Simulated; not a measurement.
A run for the program: R-CCSD(T)/aug-cc-pV(D+d)Z on H2S (SMILES S) with ghost functions, monomers drawn apart or pushed together. Files ending in .json are basis or fitting sets from the Basis Set Exchange.

Input:
```yaml
crystal:
  periodic: [false, false, false]
  atoms:
    - {symbol: S, position_ang: [-0.70764780, 0.90803410, 5.80748435]}
    - {symbol: H, position_ang: [-0.75569852, 1.50881196, 4.60824886]}
    - {symbol: H, position_ang: [0.61812092, 1.09197167, 5.91244300]}
basis:
  gaussian:
    orbitals: aug-cc-pV_D+d_Z.json
    ghost_atoms:
      - {symbol: N, position_ang: [0.40772971, -0.85728750, -0.59430610]}
      - {symbol: N, position_ang: [0.18693513, 0.07186987, -0.06743402]}
magnetization: {spin_polarized: false}
correlation: {method: ccsd_t, electrons: outside_noble_gas}
scf: {lower_state_search: off}
```

It printed:

```
WARN dft: RAYON_NUM_THREADS=2 ignored (pool sized by the plan → 2); use --threads N
Functional definition: HF
these checks for a lower state are left out or cut short: stability, starts, cluster_reference, orbital_swaps, neighbouring_geometries, increment
integrals: 0.09 GiB planned
733 factors; integrals over basis functions are off by at most 1.2e-3 eV
mean field: 0.14 GiB planned
mean field evaluation 1: about -10848.6723 eV, gradient 1.1e1 eV
mean field evaluation 2: about -10848.6722 eV, gradient 1.1e1 eV
mean field evaluation 4: about -10849.2274 eV, gradient 1.3e0 eV
mean field evaluation 8: about -10849.2402 eV, gradient 4.8e-4 eV
mean field -10849.24020141 eV, -398.7022235226 hartree, gradient 1.4e-6 eV, S^2 0.000000; 0 other end points of the search recorded, 0 dependent functions left out
5 core orbitals not correlated
reference -10849.24020141 eV, -398.7022235226 hartree; 4, 4 occupied and 87, 87 virtual orbitals, 733 factors
second order -4.26317782 eV of doubles, -0.00000000 eV of singles
coupled cluster: 0.29 GiB planned
cycle   1  -4.74688497 eV  change   -4.8e-1 eV  update   4.9e-2
cycle   2  -4.90318941 eV  change   -1.6e-1 eV  update   1.6e-2
cycle   3  -4.91301961 eV  change   -9.8e-3 eV  update   3.8e-3
cycle   4  -4.91257412 eV  change    4.5e-4 eV  update   1.0e-3
cycle   5  -4.91219845 eV  change    3.8e-4 eV  update   2.7e-4
cycle   6  -4.91215335 eV  change    4.5e-5 eV  update   7.5e-5
cycle   7  -4.91215964 eV  change   -6.3e-6 eV  update   2.4e-5
cycle   8  -4.91215978 eV  change   -1.5e-7 eV  update   9.0e-6
perturbative correction -0.14117956 eV, -0.0051882530 hartree
Total energy: -10854.29354075 eV, -398.8879303181 hartree
Checks for a lower state left out: stability, starts, cluster_reference, orbital_swaps, neighbouring_geometries, increment
```

The calculation finished and met its thresholds.

Cost: roughly 2.4 core-seconds.
